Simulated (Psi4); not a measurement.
# C2HF3 (trifluoroethylene) at TPSS/def2-SVPD

What is the vertical ionisation energy of C2HF3 (trifluoroethylene) at TPSS/def2-SVPD? 

The calculation is run with Psi4 1.11.

1 further run of the same task is left out (set aside as unsound or not needed).

## Step 1: The structure to begin with

C2HF3: 6 atoms, total charge 0, spin state singlet. As SMILES, `FC=C(F)F`. Geometry: relaxed at PBE0-D4/def2-TZVP.

Bond lengths: F1–C2 1.332 Å, C2–C3 1.320 Å, C3–F4 1.308 Å, C3–F5 1.312 Å, C2–H6 1.080 Å. Angles: F1–C2–C3 120.8°, C2–C3–F4 125.2°, C2–C3–F5 122.9°, F4–C3–F5 111.9°, F1–C2–H6 116.4°, C3–C2–H6 122.8°.

## Step 2: Energy and gradient at TPSS/def2-SVPD

The input, input.json:

```json
{
  "schema_name": "qcschema_input",
  "schema_version": 1,
  "molecule": {
    "schema_name": "qcschema_molecule",
    "schema_version": 2,
    "symbols": ["F", "C", "C", "F", "F", "H"],
    "geometry": [-1.67429735, -1.46567158, 2.4791317, -0.66764024, 0.34317426, 1.04615238, 0.64760914, -0.22922378, -0.99512978, 1.09188375, -2.52108362, -1.80525537, 1.67335248, 1.48721446, -2.46250211, -0.99135032, 2.26464779, 1.6504868],
    "molecular_charge": 0,
    "molecular_multiplicity": 1,
    "fix_symmetry": "c1"
  },
  "driver": "gradient",
  "model": {
    "method": "tpss",
    "basis": "def2-SVPD"
  },
  "keywords": {
    "puream": true,
    "e_convergence": 1e-09,
    "d_convergence": 1e-08,
    "scf_type": "pk",
    "dft_radial_points": 99,
    "dft_spherical_points": 590,
    "scf_properties": ["DIPOLE", "LOWDIN_CHARGES", "WIBERG_LOWDIN_INDICES"]
  }
}
```

On the command line:

```
$ psi4 --qcschema input.json -n 1 --memory 1600MB
```

stdout:

```text
[...]
  Running in c1 symmetry.
[...]
  Nuclear repulsion =  173.973934946271527
[...]
  Multiplicity = 1
[...]
  Nalpha       = 20
  Nbeta        = 20
[...]
    Number of basis functions: 117
[...]
   @RKS iter   1:  -375.93587358682828    9.49334e-03   4.47933e-03 ADIIS/DIIS
[...]
   @RKS iter  12:  -376.06207989309900   -1.75078e-11   3.86213e-09 DIIS
[...]
    Orbital Energies [Eh]
    ---------------------
    Doubly Occupied:
       1A    -24.485439     2A    -24.485003     3A    -24.460438
       4A    -10.178096     5A    -10.099432     6A     -1.220802
       7A     -1.163222     8A     -1.155097     9A     -0.734888
      10A     -0.603129    11A     -0.555183    12A     -0.536094
      13A     -0.495655    14A     -0.483259    15A     -0.425046
      16A     -0.421129    17A     -0.413133    18A     -0.393603
      19A     -0.356934    20A     -0.234064
[...]
  @RKS Final Energy:  -376.06207989309900
   => Energetics <=
    Nuclear Repulsion Energy =            173.9739349462715268
    One-Electron Energy =                -865.1614320353193079
    Two-Electron Energy =                 357.6867129693437164
    DFT Exchange-Correlation Energy =     -42.5612957733948818
    Empirical Dispersion Energy =           0.0000000000000000
    VV10 Nonlocal Energy =                  0.0000000000000000
    Total Energy =                       -376.0620798930989963
[...]
 Multipole Moments:
 ------------------------------------------------------------------------------------
     Multipole            Electronic (a.u.)      Nuclear  (a.u.)        Total (a.u.)
 ------------------------------------------------------------------------------------
 L = 1.  Multiply by 2.5417464519 to convert [e a0] to [Debye]
 Dipole X            :          0.7567769           -0.7984015           -0.0416246
 Dipole Y            :         -1.3746826            1.8358430            0.4611604
 Dipole Z            :         -1.2344601            1.3244476            0.0899875
 Magnitude           :                                                    0.4716983
[...]
  -Total Gradient:
     Atom            X                  Y                   Z
    ------   -----------------  -----------------  -----------------
       1        0.006511524302     0.010694071961    -0.009328923180
       2        0.004569887015    -0.008793942839    -0.007468307168
       3       -0.001783319229     0.000831646254     0.002761526987
       4       -0.003119747792     0.017124997104     0.005747458995
       5       -0.007651809016    -0.013017160845     0.010938805134
       6        0.001469750423    -0.006846176596    -0.002645298597
[...]
```

The result, in JSON:

```text
{
 "driver": "gradient",
 "model": {
  "method": "tpss",
  "basis": "def2-SVPD"
 },
 "success": true,
 "return_result": [0.006511524302452748, 0.010694071960877571, -0.009328923179666604, 0.004569887015406726, -0.008793942838850266, -0.007468307167707994, -0.0017833192287837057, 0.0008316462544435028, 0.0027615269867847514, -0.0031197477915261285, 0.017124997103793616, 0.005747458994730781, -0.007651809015554123, -0.013017160844790987, 0.010938805134251023, 0.0014697504234296652, -0.006846176596481679, -0.0026452985974554644],
 "properties": {
  "calcinfo_nbasis": 117,
  "calcinfo_nmo": 117,
  "calcinfo_nalpha": 20,
  "calcinfo_nbeta": 20,
  "calcinfo_natom": 6,
  "nuclear_repulsion_energy": 173.97393494627153,
  "return_energy": -376.062079893099,
  "return_gradient": [0.006511524302452748, 0.010694071960877571, -0.009328923179666604, 0.004569887015406726, -0.008793942838850266, -0.007468307167707994, -0.0017833192287837057, 0.0008316462544435028, 0.0027615269867847514, -0.0031197477915261285, 0.017124997103793616, 0.005747458994730781, -0.007651809015554123, -0.013017160844790987, 0.010938805134251023, 0.0014697504234296652, -0.006846176596481679, -0.0026452985974554644],
  "scf_one_electron_energy": -865.1614320353193,
  "scf_two_electron_energy": 357.6867129693437,
  "scf_xc_energy": -42.56129577339488,
  "scf_dipole_moment": [-0.04162461190780031, 0.46116044513839993, 0.0899874846815325],
  "scf_total_energy": -376.062079893099,
  "scf_total_gradient": [0.006511524302452748, 0.010694071960877571, -0.009328923179666604, 0.004569887015406726, -0.008793942838850266, -0.007468307167707994, -0.0017833192287837057, 0.0008316462544435028, 0.0027615269867847514, -0.0031197477915261285, 0.017124997103793616, 0.005747458994730781, -0.007651809015554123, -0.013017160844790987, 0.010938805134251023, 0.0014697504234296652, -0.006846176596481679, -0.0026452985974554644],
  "scf_iterations": 12
 }
}
```

Wall time 1.8 min (1 thread of Intel Xeon Platinum 8259CL at 2.50GHz (Skylake/Cascade Lake), shared host); peak memory 0.69 GiB.

## Step 3: The doublet cation at the same level

The input, run.py:

```python
import psi4

psi4.set_memory('1600 MB')
psi4.set_num_threads(1)
psi4.set_output_file('c2hf3.out', False)

m = psi4.geometry("""
1 2
F     -1.67429735    -1.46567158     2.47913170
C     -0.66764024     0.34317426     1.04615238
C      0.64760914    -0.22922378    -0.99512978
F      1.09188375    -2.52108362    -1.80525537
F      1.67335248     1.48721446    -2.46250211
H     -0.99135032     2.26464779     1.65048680
units bohr
symmetry c1
no_reorient
no_com
""")

psi4.set_options({
    'reference': 'uks',
    'puream': True,
    'e_convergence': 1e-09,
    'd_convergence': 1e-08,
    'scf_type': 'pk',
    'dft_radial_points': 99,
    'dft_spherical_points': 590,
    'maxiter': 200,
})

E, wfn = psi4.gradient('tpss/def2-SVPD', return_wfn=True)
print('gradient / Eh bohr^-1')
print(E.np.round(6))
print(f'energy = {wfn.energy():.10f} Eh')
```

On the command line:

```
$ python run.py
```

c2hf3.out, cut to the lines that bear on the results:

```text
[...]
  Running in c1 symmetry.
[...]
  Nuclear repulsion =  173.973934946271527
[...]
  Multiplicity = 2
[...]
  Nalpha       = 20
  Nbeta        = 19
[...]
    Number of basis functions: 117
[...]
   @UKS iter   1:  -375.65066608534636    2.94701e-01   2.66269e-03 ADIIS/DIIS
[...]
   @UKS iter  13:  -375.69009320791997   -1.33014e-11   9.21217e-09 DIIS
[...]
   @S^2 Observed:                7.520221301E-01
[...]
  @UKS Final Energy:  -375.69009320791997
   => Energetics <=
    Nuclear Repulsion Energy =            173.9739349462715268
    One-Electron Energy =                -853.4504467149038192
    Two-Electron Energy =                 345.9495719029368956
    DFT Exchange-Correlation Energy =     -42.1631533422246179
    Empirical Dispersion Energy =           0.0000000000000000
    VV10 Nonlocal Energy =                  0.0000000000000000
    Total Energy =                       -375.6900932079199720
[...]
 Multipole Moments:
 ------------------------------------------------------------------------------------
     Multipole            Electronic (a.u.)      Nuclear  (a.u.)        Total (a.u.)
 ------------------------------------------------------------------------------------
 L = 1.  Multiply by 2.5417464519 to convert [e a0] to [Debye]
 Dipole X            :         -8.7412746            8.7069130           -0.0343616
 Dipole Y            :         19.8631981          -19.5475160            0.3156822
 Dipole Z            :         14.2184984          -14.1410096            0.0774888
 Magnitude           :                                                    0.3268646
[...]
  -Total Gradient:
     Atom            X                  Y                   Z
    ------   -----------------  -----------------  -----------------
       1       -0.018410976105    -0.025825492548     0.026620219603
       2        0.068174020235     0.006962504637    -0.103674467588
       3       -0.079872563509     0.041552516768     0.124331066514
       4        0.010125953586    -0.025050977918    -0.016898703109
       5        0.017373401741     0.014653434621    -0.025678452707
       6        0.002606342428    -0.012297808995    -0.004694191908
[...]
```

On the terminal:

```text
gradient / Eh bohr^-1
[[-0.018411 -0.025825  0.02662 ]
 [ 0.068174  0.006963 -0.103674]
 [-0.079873  0.041553  0.124331]
 [ 0.010126 -0.025051 -0.016899]
 [ 0.017373  0.014653 -0.025678]
 [ 0.002606 -0.012298 -0.004694]]
energy = -375.6900932079 Eh
```

Run time: 3.1 min. Hardware: 1 thread of Intel Xeon Platinum 8259CL at 2.50GHz (Skylake/Cascade Lake), shared host; peak memory 0.69 GiB.

## Step 4: Outcome

Level: TPSS/def2-SVPD.

| quantity | value |
| --- | --- |
| singlet C2HF3: total energy | -376.06208 Eh |
| singlet C2HF3: dipole moment | 1.20 D |
| singlet C2HF3: HOMO energy | -6.37 eV |
| singlet C2HF3: LUMO energy | -0.49 eV |
| singlet C2HF3: HOMO–LUMO gap | 5.88 eV |
| singlet C2HF3: largest force on an atom | 0.959 eV/Å |
| doublet cation: total energy | -375.69009 Eh |
| doublet cation: HOMO energy (highest over α and β) | -15.25 eV |
| doublet cation: LUMO energy (lowest over α and β) | -13.86 eV |
| doublet cation: ⟨S²⟩ | 0.752 |
| doublet cation: largest force on an atom | 7.894 eV/Å |
| vertical ionisation energy (to the doublet cation) | 10.122 eV |

What this shows: Removing an electron at fixed nuclei costs 10.12 eV (977 kJ/mol). The largest force (singlet C2HF3) is 0.96 eV/Å: the shape isn't a stationary point for this species at this level. The negative HOMO energy of the first species, 6.37 eV, lies 3.75 eV below that difference.
